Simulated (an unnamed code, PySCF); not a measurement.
Dimer: HF (SMILES F) (first 2 atoms) with HF (SMILES F); geometry from B3LYP-D3(BJ)/def2-TZVP.
(charge 0, multiplicity 1):
| atom | x (Å) | y (Å) | z (Å) |
|---|---|---|---|
| F | -0.0844 | 0.7166 | -0.1492 |
| H | -0.0478 | 0.5509 | 0.7670 |
| F | 0.3556 | -0.0659 | 2.4152 |
| H | 1.0305 | -0.7027 | 2.4125 |

Monomers are frozen at their geometry in the pair; levels with a basis set take the counterpoise correction.

Run with the unnamed code (Gaussian basis) for Hartree–Fock, density functionals and correlated methods; PySCF for the dispersion terms. Each number belongs to the level named beside it.

**Question.** One of these levels gives -7.48 kcal/mol for the interaction energy. Which?
A. SVWN5/def2-TZVPPD
B. revPBE-D3(BJ)/def2-TZVPPD
C. B3LYP-D3(BJ)/def2-TZVPPD
D. BLYP-D3(BJ)/def2-TZVPPD

**Answer.** A, SVWN5/def2-TZVPPD. The others give -4.39 (BLYP-D3(BJ)/def2-TZVPPD), -3.72 (revPBE-D3(BJ)/def2-TZVPPD), -4.82 (B3LYP-D3(BJ)/def2-TZVPPD)

The unnamed code is a quantum-chemistry and plane-wave program.
